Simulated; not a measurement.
`F[SiH2]P` + `NCS` → `NCSP` + `F[SiH3]`  (cleavage of the P–Si bond)

Calculated with an electronic-structure code (gas phase, PBE0-D4/def2-TZVP geometries, no zero-point term in ΔE). CCSD(T)/CBS adds triple-zeta CCSD(T) − MP2 to the extrapolated MP2 energy (def2 sets, frozen cores). This one scheme is used for every species. Functionals use def2-TZVPP. B3LYP here is the variant with VWN-RPA as its local correlation; programs differ in this. One conformer a species, not always the lowest.

`F[SiH2]P`:

Z-matrix (Å, degrees):
```
Si
P 1 2.244
F 1 1.602 2 108.5
H 1 1.484 2 108.5 3 -117.4
H 1 1.484 2 114.2 3 119.2
H 2 1.423 1 90.5 3 179.8
H 2 1.421 1 93.9 3 -86.8
```

`NCS`:

Z-matrix (Å, degrees):
```
C
S 1 1.811
N 1 1.444 2 112.7
H 1 1.097 2 107.3 3 -128.3
H 1 1.092 2 104.7 3 117.9
H 2 1.342 1 96.7 3 83.9
H 3 1.012 1 111.0 2 -65.0
H 3 1.014 1 110.4 2 175.5
```

`NCSP`:

```xyz
10

N     1.544   -0.702    0.117
C     0.231   -1.035    0.554
S    -1.198   -0.437   -0.469
P    -0.898    1.626   -0.224
H     1.710    0.295    0.178
H     1.705   -0.993   -0.839
H     0.080   -0.674    1.571
H     0.092   -2.118    0.553
H    -2.218    2.004    0.133
H    -1.048    2.033   -1.574
```

`F[SiH3]`:

```xyz
5

F    -0.069   -0.797   -1.339
Si    0.002    0.021    0.035
H     1.358   -0.147    0.608
H    -1.024   -0.524    0.955
H    -0.267    1.448   -0.258
```

```
             level  ΔE (kcal/mol)  difference from CCSD(T)/CBS
       LDA (SPW92)           -1.7                          0.0
         revPBE-D4           -2.8                         -1.1
          BHLYP-D4           -2.5                         -0.8
      CAM-B3LYP-D4           -2.0                         -0.3
            B2PLYP           -2.3                         -0.6
             B3LYP           -1.9                         -0.2
           r2SCAN0           -1.6                          0.1
           LC-ωPBE           -0.1                          1.6
       HF/def2-SVP           -1.1                          0.6
      MP2/def2-SVP           -1.8                         -0.1
     HF/def2-TZVPP           -1.7                          0.0
SCS-MP2/def2-TZVPP           -2.8                         -1.1
CCSD(T)/def2-TZVPP           -1.3                          0.4
    MP2/def2-QZVPP           -3.1                         -1.4
SCS-MP2/def2-QZVPP           -3.0                         -1.3
    CCSD/CBS(def2)           -1.1                          0.6
       CCSD(T)/CBS           -1.7                            0
```

Largest T1 diagnostic among the species: 0.013.

At CCSD(T), def2-SVP lies +0.8 kcal/mol from the extrapolated value and def2-TZVPP +0.4 kcal/mol. The D4 term adds −1.0 kcal/mol with B3LYP and −0.6 kcal/mol with PBE0; it sums over pairs of atoms, weighted by their polarisabilities, and B3LYP, whose exchange is more repulsive, gets the larger term. Leaving LDA and LC-ωPBE aside and taking each functional with its dispersion term where it has one, the values, not all of them listed here, spread over 2.6 kcal/mol, from BLYP-D4 to B97M-V.

CCSD(T)/CBS has its own doubt, a few kJ/mol and more with outer-core shells, so smaller differences from it don't rank the levels.

Wall times of runs on species here (5 to 10 atoms): CCSD(T)/def2-SVP single point (4 runs), 0.25 to 4.5 s each; PBE-D4/def2-TZVPP single point (4 runs), 0.65 to 3.8 s each; LC-wPBE/def2-TZVPP single point (3 runs), 1.6 to 3.9 s each; B3LYP-D4/def2-TZVPP single point (4 runs), 0.85 to 7 s each; CCSD(T)/def2-QZVPP single point, 13 s; PBE0-D4/def2-TZVP vibrational analysis (4 runs), 7.5 s to 3.3 min each. They ran on 2 threads of Arm Neoverse V1 or Arm Neoverse V2 (where recorded). Some hosts were shared with other jobs. The program was a development build.
